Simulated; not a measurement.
Program: an electronic-structure code.

Input:

```yaml
crystal:
  periodic: [false, false, false]
  atoms:
    - { symbol: Si, position_ang: [-0.043219, -0.034799, -0.026553] }
    - { symbol: H, position_ang: [-0.10535, 0.035552, 1.454009] }
    - { symbol: Cl, position_ang: [1.995957, -0.101178, -0.525917] }
    - { symbol: H, position_ang: [-0.591319, 1.17449, -0.688869] }
    - { symbol: "N", position_ang: [-0.968977, -1.391023, -0.534924] }
    - { symbol: H, position_ang: [-0.86121, -2.285278, -0.064151] }
    - { symbol: H, position_ang: [-1.176281, -1.527263, -1.520495] }
magnetization:
  spin_polarized: true
  initial_magnetization: 1
basis:
  gaussian: { orbitals: def2-SVP }
hamiltonian:
  xc: b3lyp
md:
  timestep: 0.5
  n_steps: 25
  ensemble: nve
  temperature: 700.0
  initial_velocities: maxwell_boltzmann
  seed: 602571
```

Command:

```bash
$ dft run input.yaml --threads 1 --pin off --max-ram 2048MiB --backend cpu --events-out ev --progress --plain --runs-dir out
```

Problem. What does the program answer?

Solution. The input was rejected before any iteration.

```
Error: a molecule whose nuclei and cores have a total charge of 42 cannot have a net charge of 0 together with 1 unpaired electrons
```

The B3LYP/def2-SVP dynamics run behind this (7 atoms in its input) lasted 0.03 s of wall time on one thread of Arm Neoverse V1. The host was shared, and the program was a development build.
